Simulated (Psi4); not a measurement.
# F2 (fluorine) at SVWN5/cc-pVTZ

Aim: the vertical singlet–triplet gap of F2 (fluorine) at SVWN5/cc-pVTZ, from 2 runs. 

The calculation is run with Psi4 1.11.

4 further runs of the same task are left out: 4 that didn't finish.

## (1) Starting point

F2 has 2 atoms, charge 0, and is taken as a singlet. SMILES: `FF`. The shape is that of a PBE0-D4/def2-TZVP optimisation.

Bond lengths: F1–F2 1.376 Å.

## (2) A single-point energy at SVWN5/cc-pVTZ

run.py reads:

```python
import psi4

psi4.set_memory('1600 MB')
psi4.set_num_threads(1)
psi4.set_output_file('run.log', False)

geom = psi4.geometry("""
0 1
F     -1.10341108     0.40137783    -0.55746921
F      1.10341108    -0.40137783     0.55746921
units au
symmetry c1
no_reorient
no_com
""")

psi4.set_options({
    'basis': 'cc-pVTZ',
    'puream': True,
    'e_convergence': 1e-09,
    'd_convergence': 1e-08,
    'scf_type': 'pk',
    'dft_radial_points': 99,
    'dft_spherical_points': 590,
})

E = psi4.energy('scf', dft_functional={"name": "SVWN5", "x_functionals": {"LDA_X": {}}, "c_functionals": {"LDA_C_VWN": {}}}, molecule=geom)
print(f'total energy {E:.8f} hartree = {E * 27.211386:.5f} eV')
```

On the command line:

```bash
$ python run.py
```

run.log, cut to the lines that bear on the results:

```text
[...]
  Running in c1 symmetry.
[...]
  Nuclear repulsion =   31.159450805153512
[...]
  Multiplicity = 1
[...]
  Nalpha       = 9
  Nbeta        = 9
[...]
    Number of basis functions: 60
[...]
   @RKS iter   1:  -198.31610232502427   -1.73909e-01   3.82203e-03 DIIS/ADIIS
[...]
   @RKS iter   7:  -198.32755578355744   -1.39266e-12   4.03873e-09 DIIS
[...]
    Orbital Energies [Eh]
    ---------------------
    Doubly Occupied:
       1A    -24.194074     2A    -24.194012     3A     -1.257890
       4A     -0.991562     5A     -0.575891     6A     -0.479738
       7A     -0.479738     8A     -0.339467     9A     -0.339467
[...]
  @RKS Final Energy:  -198.32755578355744
   => Energetics <=
    Nuclear Repulsion Energy =             31.1594508051535115
    One-Electron Energy =                -340.0132886246588555
    Two-Electron Energy =                 129.9832347943889772
    DFT Exchange-Correlation Energy =     -19.4569527584411013
    Empirical Dispersion Energy =           0.0000000000000000
    VV10 Nonlocal Energy =                  0.0000000000000000
    Total Energy =                       -198.3275557835574432
[...]
 Multipole Moments:
 ------------------------------------------------------------------------------------
     Multipole            Electronic (a.u.)      Nuclear  (a.u.)        Total (a.u.)
 ------------------------------------------------------------------------------------
 L = 1.  Multiply by 2.5417464519 to convert [e a0] to [Debye]
 Dipole X            :          0.0000000            0.0000000            0.0000000
 Dipole Y            :         -0.0000000            0.0000000           -0.0000000
 Dipole Z            :          0.0000000            0.0000000            0.0000000
 Magnitude           :                                                    0.0000000
[...]
```

The script printed:

```text
total energy -198.32755578 hartree = -5396.76767 eV
```

Run time: 3.6 s. Hardware: 1 thread of Intel Xeon Platinum 8259CL at 2.50GHz (Skylake/Cascade Lake), shared host; peak memory 0.29 GiB.

## (3) The triplet: energy and gradient at USVWN5/cc-pVTZ

f2.dat reads:

```
memory 1600 mb

molecule {
  0 3
  F
  F 1 R2

  R2 = 1.375613
  units angstrom
  symmetry c1
}

set {
  basis                cc-pVTZ
  reference            uks
  puream               true
  e_convergence        1e-09
  d_convergence        1e-06
  scf_type             pk
  dft_radial_points    99
  dft_spherical_points 590
  maxiter              150
  level_shift          0.3
  level_shift_cutoff   1e-09
}

energy_value, wavefunction = gradient("scf", dft_functional={"name": "SVWN5", "x_functionals": {"LDA_X": {}}, "c_functionals": {"LDA_C_VWN": {}}}, return_wfn=True)
```

On the command line:

```bash
$ psi4 -n 1 f2.dat f2.out
```

f2.out, cut to the lines that bear on the results:

```text
[...]
  Running in c1 symmetry.
[...]
  Nuclear repulsion =   31.159456957930765
[...]
  Multiplicity = 3
[...]
  Nalpha       = 10
  Nbeta        = 8
[...]
    Number of basis functions: 60
[...]
   @UKS iter   1:  -198.18946568279983   -4.72721e-02   3.26990e-03 DIIS/ADIIS/SHIFT
[...]
   @UKS iter   9:  -198.19923173673047   -1.05928e-10   4.00339e-08 DIIS/SHIFT
[...]
   @S^2 Observed:                2.003125225E+00
[...]
  @UKS Final Energy:  -198.19923173673047
   => Energetics <=
    Nuclear Repulsion Energy =             31.1594569579307645
    One-Electron Energy =                -340.1359353507144760
    Two-Electron Energy =                 130.2947764861142446
    DFT Exchange-Correlation Energy =     -19.5175298300610258
    Empirical Dispersion Energy =           0.0000000000000000
    VV10 Nonlocal Energy =                  0.0000000000000000
    Total Energy =                       -198.1992317367304679
[...]
 Multipole Moments:
 ------------------------------------------------------------------------------------
     Multipole            Electronic (a.u.)      Nuclear  (a.u.)        Total (a.u.)
 ------------------------------------------------------------------------------------
 L = 1.  Multiply by 2.5417464519 to convert [e a0] to [Debye]
 Dipole X            :          0.0000000            0.0000000            0.0000000
 Dipole Y            :          0.0000000            0.0000000            0.0000000
 Dipole Z            :          0.0000000            0.0000000            0.0000000
 Magnitude           :                                                    0.0000000
[...]
  -Total Gradient:
     Atom            X                  Y                   Z
    ------   -----------------  -----------------  -----------------
       1       -0.000000000000    -0.000000000000     0.290561346180
       2        0.000000000000     0.000000000000    -0.290561346180
[...]
```

It took 6.3 s on 1 thread of Intel Xeon Platinum 8259CL at 2.50GHz (Skylake/Cascade Lake), shared host; peak memory 0.3 GiB.

## (4) What came out

Level: SVWN5/cc-pVTZ.

```
                                        quantity          value
                           singlet: total energy  -198.32756 Eh
                          singlet: dipole moment         0.00 D
                            singlet: HOMO energy       -9.24 eV
                            singlet: LUMO energy       -5.28 eV
                          singlet: HOMO–LUMO gap        3.96 eV
                           triplet: total energy  -198.19923 Eh
                          triplet: dipole moment         0.00 D
     triplet: HOMO energy (highest over α and β)       -5.33 eV
                                   triplet: ⟨S²⟩          2.003
               triplet: largest force on an atom    14.941 eV/Å
vertical energy of the triplet above the singlet       3.492 eV
```

At this shape the triplet lies 3.49 eV (81 kcal/mol) above the singlet.
